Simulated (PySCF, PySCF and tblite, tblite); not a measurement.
# Methoxyacetonitrile (C₃H₅NO): conformers and averaged spectra, part 2 of 2

PySCF and tblite. Atoms count from 0. The steps go on from the part before.

### 8 Couplings, conformer 2: B3LYP/pcJ-1

The job: settings as JSON, then the geometry in Å.

```
{"job": {"xc": "B3LYP", "basis": "pcJ-1", "kind": "j"}, "charge": 0, "multiplicity": 1}
C     -1.507573     0.241286    -0.082486
O     -0.243912    -0.005385    -0.642194
C      0.770662    -0.109110     0.328391
C      2.044572    -0.363424    -0.313318
N      3.058329    -0.563813    -0.798172
H     -2.202918     0.300994    -0.916544
H     -1.812521    -0.569895     0.590542
H     -1.521266     1.187198     0.473392
H      0.857909     0.824545     0.912607
H      0.565602    -0.937740     1.029716
```

The log of the run:

```text
coarse grid: 8512 points
cycle   1  E = -247.1296171749  dE =  5.805e-01  |g| = 6.825e-01  |ddm| = 2.594e+00
cycle   2  E = -246.8732194105  dE =  2.564e-01  |g| = 1.322e+00  |ddm| = 1.545e+00
cycle   3  E = -247.2124726654  dE = -3.393e-01  |g| = 2.002e-01  |ddm| = 1.062e+00
cycle   4  E = -247.2186103445  dE = -6.138e-03  |g| = 1.043e-01  |ddm| = 1.824e-01
cycle   5  E = -247.2206869207  dE = -2.077e-03  |g| = 1.608e-02  |ddm| = 7.387e-02
cycle   6  E = -247.2207401923  dE = -5.327e-05  |g| = 2.923e-03  |ddm| = 1.314e-02
cycle   7  E = -247.2207419074  dE = -1.715e-06  |g| = 8.257e-04  |ddm| = 2.406e-03
final grid: 82688 points
cycle   8  E = -247.2707977957  dE = -1.004e-04  |g| = 6.498e-03  |ddm| = 1.472e-02
cycle   9  E = -247.2707931619  dE =  4.634e-06  |g| = 8.096e-03  |ddm| = 7.498e-03
cycle  10  E = -247.2708053231  dE = -1.216e-05  |g| = 1.167e-03  |ddm| = 4.418e-03
cycle  11  E = -247.2708055084  dE = -1.853e-07  |g| = 5.741e-04  |ddm| = 1.277e-03
cycle  12  E = -247.2708055633  dE = -5.492e-08  |g| = 2.152e-04  |ddm| = 4.406e-04
cycle  13  E = -247.2708055729  dE = -9.510e-09  |g| = 4.311e-05  |ddm| = 1.473e-04
cycle  14  E = -247.2708055732  dE = -3.886e-10  |g| = 7.347e-06  |ddm| = 3.609e-05
converged SCF energy = -247.2708055732

Indirect spin-spin couplings (Hz)
  i      j    bonds     total        FC       PSO       DSO        SD
  0 C    1 O    1     23.545    23.917    -0.272    -0.100         -
  0 C    2 C    2     -0.583    -0.293    -0.250    -0.040         -
  0 C    3 C    3      8.192     8.172     0.104    -0.084         -
  0 C    5 H    1    152.615   151.737     0.184     0.694         -
  0 C    6 H    1    143.137   142.122     0.278     0.737         -
  0 C    7 H    1    143.118   142.102     0.278     0.737         -
  0 C    8 H    3      2.144     2.162     0.049    -0.067         -
  0 C    9 H    3      2.148     2.167     0.049    -0.067         -
  1 O    2 C    1     23.461    23.850    -0.265    -0.123         -
  1 O    3 C    2    -10.734   -10.822     0.115    -0.026         -
  1 O    4 N    3      0.650     0.618    -0.004    -0.017     0.053
  1 O    5 H    2    -15.187   -14.535    -0.743     0.092         -
  1 O    6 H    2     -2.781    -2.233    -0.724     0.176         -
  1 O    7 H    2     -2.782    -2.234    -0.724     0.176         -
  1 O    8 H    2     -3.915    -3.254    -0.806     0.145         -
  1 O    9 H    2     -3.911    -3.251    -0.806     0.145         -
  2 C    3 C    1     81.084    82.382    -1.563     0.265         -
  2 C    4 N    2      2.532     2.379     0.197     0.067    -0.111
  2 C    5 H    3     16.597    16.640     0.579    -0.622         -
  2 C    6 H    3      2.854     2.901    -0.023    -0.024         -
  2 C    7 H    3      2.852     2.899    -0.023    -0.024         -
  2 C    8 H    1    149.888   148.894     0.010     0.984         -
  2 C    9 H    1    149.831   148.837     0.010     0.984         -
  3 C    4 N    1    -22.029   -15.271    -0.156    -0.001    -6.601
  3 C    5 H    4      1.118     1.102     0.319    -0.303         -
  3 C    6 H    4     -0.405    -0.430     0.253    -0.228         -
  3 C    7 H    4     -0.406    -0.431     0.253    -0.228         -
  3 C    8 H    2     -8.113    -8.102    -0.003    -0.009         -
  3 C    9 H    2     -8.137    -8.126    -0.003    -0.008         -
  4 N    8 H    3     -1.549    -1.288    -0.469     0.207     0.002
  4 N    9 H    3     -1.550    -1.289    -0.469     0.207     0.002
  5 H    6 H    2    -12.222   -12.180     2.669    -2.711         -
  5 H    7 H    2    -12.228   -12.186     2.669    -2.711         -
  5 H    8 H    4     -0.630    -0.480     1.775    -1.926         -
  5 H    9 H    4     -0.629    -0.479     1.775    -1.926         -
  6 H    7 H    2     -8.432    -8.434     2.543    -2.541         -
  6 H    8 H    4      0.972     1.084     0.697    -0.809         -
  6 H    9 H    4      0.624     0.585    -1.332     1.371         -
  7 H    8 H    4      0.625     0.586    -1.331     1.370         -
  7 H    9 H    4      0.972     1.084     0.698    -0.809         -
  8 H    9 H    2    -15.404   -15.479     2.122    -2.047         -
```

It took 13 s on 1 thread of Arm Neoverse V1, shared host; peak memory 0.77 GiB.

In short: HOMO -7.99 eV, LUMO -0.10 eV; dipole 4.74 D.

### 9 The ensemble: properties at KT2/pcSseg-1 in water

The job: settings as JSON, then the geometry in Å.

```
{"job": {"study": "conf", "smiles": "COCC#N", "search": {"seed": 6341, "n_embed": 60, "ff_keep": 14, "window": 3.0, "nmax": 10, "temps": [250, 273.15, 298.15, 323.15, 373.15], "t_ref": 298.15, "order": 0.001}, "level": {"nmr": {"xc": "KT2", "basis": "pcSseg-1", "solvent": "water"}, "sp": {"xc": "PBE0", "basis": "def2-SVP", "solvent": "water"}, "j": {"xc": "B3LYP", "basis": "pcJ-1"}}, "kind": "conf"}, "charge": 0, "multiplicity": 1}
C     -1.186012     0.506672    -0.377518
O     -0.567890     0.269942     0.866092
C      0.544303    -0.588848     0.793666
C      1.654157    -0.027953     0.040440
N      2.504754     0.429853    -0.569779
H     -2.033859     1.156693    -0.173654
H     -0.505981     1.002377    -1.078827
H     -1.541824    -0.429066    -0.826426
H      0.868189    -0.758786     1.826177
H      0.273046    -1.556229     0.334752
```

The log of the run:

```text
conformer  sym    E(xTB)   E(DFT)   G(298.15 K)  weight  dipole/D
    1     C1      0.000    0.000    0.000   0.8876    3.778
    2     Cs      1.487    0.891    1.224   0.1124    5.713

mean shielding (ppm) by class
class atoms           250 K   273.15 K   298.15 K   323.15 K   373.15 K
  0 C  0            124.483    124.469    124.455    124.443    124.421
  1 O  1            314.374    314.384    314.394    314.403    314.418
  2 C  2            125.183    125.185    125.187    125.189    125.193
  3 C  3             72.377     72.366     72.355     72.344     72.326
  4 N  4             -5.501     -5.454     -5.407     -5.365     -5.292
  5 H  5,6,7          27.82      27.82      27.82     27.821     27.821
  6 H  8,9           26.847      26.85     26.852     26.854     26.858
```

Wall time 44 s (1 thread of Arm Neoverse V1, shared host). This counts the runs that the step sums up.

The search (ETKDG and KDG, MMFF94s, GFN2-xTB) embedded 60 structures, kept 2 distinct ones after the force field and 2 after xTB; 2 were carried on (window 3.0 kcal/mol at the search's own energies). Energies: PBE0/def2-SVP in water with D3(BJ).

Conformer by conformer (298 K):

```tsv
no.	group	mirror pair	ΔE xTB	ΔE DFT	ΔG	weight (%)	μ (D)	C0–O1–C2–C3 (°)	A, B, C (GHz)
1	C1	yes	0.00	0.00	0.00	88.8	3.78	66	12.11, 3.44, 2.90
2	Cs	no	1.49	0.89	1.22	11.2	5.71	180	29.85, 2.49, 2.37
```

Energies in kcal/mol. ΔG holds xTB vibrations and rotation, symmetry numbers and mirror pairs.

Weights (%) by temperature:

```tsv
no.	250 K	273 K	298 K	323 K	373 K
1	90.9	89.8	88.8	87.8	86.1
2	9.1	10.2	11.2	12.2	13.9
```

How the weights hang on the way they are made:

```tsv
scheme	1	2	mean μ (D)
DFT free energy	89	11	4.00
DFT energy, symmetry counted	90	10	3.97
DFT energy alone	82	18	4.13
xTB energy, symmetry counted	96	4	3.85
xTB free energy	96	4	3.86
lowest conformer only	100	0	3.78
equal weights	50	50	4.75
```

Shifts against references run at the same level ($^{1}$H TMS 31.60, $^{13}$C TMS 186.5 ppm of shielding), by class of atoms, at 298 K:

```tsv
atoms	environment	no. 1	no. 2	average
C3	nitrile carbon	114.0	115.1	114.1
C0	methyl carbon bonded to O	61.9	63.2	62.0
C2	sp3 CH2 bonded to O, α to a nitrile	61.3	61.1	61.3
H8, H9	hydrogen on an sp3 CH2 bonded to O, α to a nitrile	4.77	4.55	4.74
H5, H6, H7	hydrogen on a methyl carbon bonded to O	3.78	3.75	3.78
O1	ether oxygen	314.3 (σ)	315.2 (σ)	314.4 (σ)
N4	nitrile nitrogen	-5.9 (σ)	-1.5 (σ)	-5.4 (σ)
```

Couplings (Hz, B3LYP/pcJ-1; one pair named for each class), from conformers that hold 100 % of the weight:

```tsv
pair	bonds	no. 1	no. 2	average
C2–H8	1	154.8	149.9	154.2
C0–H5	1	146.9	146.3	146.8
C2–C3	1	70.5	81.1	71.7
O1–C2	1	27.1	23.5	26.7
C0–O1	1	23.7	23.5	23.6
C3–N4	1	-20.7	-22.0	-20.9
H8–H9	2	-17.5	-15.4	-17.3
H5–H6	2	-11.2	-11.0	-11.1
O1–H8	2	-8.2	-3.9	-7.8
O1–H5	2	-6.9	-6.9	-6.9
C3–H8	2	-6.0	-8.1	-6.2
C2–N4	2	3.1	2.5	3.0
O1–C3	2	-0.9	-10.7	-2.0
C2–H5	3	6.8	7.4	6.9
C0–H8	3	6.8	2.1	6.3
N4–H8	3	-1.7	-1.6	-1.7
```

Effective distances for nuclear Overhauser effects, ⟨r⁻⁶⟩^(−1/6) over all pairs of two classes (Å): H5···H8 3.00.

### 10 Results

This closing draws on all 2 parts.

| quantity | value |
| --- | --- |
| conformers | 2; the first in weight is no. 1 (C1), 89 % at 298 K |
| root-mean-square dipole | 4.04 D |
| averaged $^{13}$C shifts (KT2/pcSseg-1 in water) | 114.1, 62.0, 61.3 ppm |
| averaged $^{1}$H shifts (KT2/pcSseg-1 in water) | 4.74, 3.78 ppm |

What this shows: At 298 K conformer 1 holds 89 % of the ensemble (91 % at 250 K, 86 % at 373 K). Among conformers over 5 %, H8, H9 differ by 0.22 ppm, while the average moves by 0.01 ppm from 250 to 373 K. 
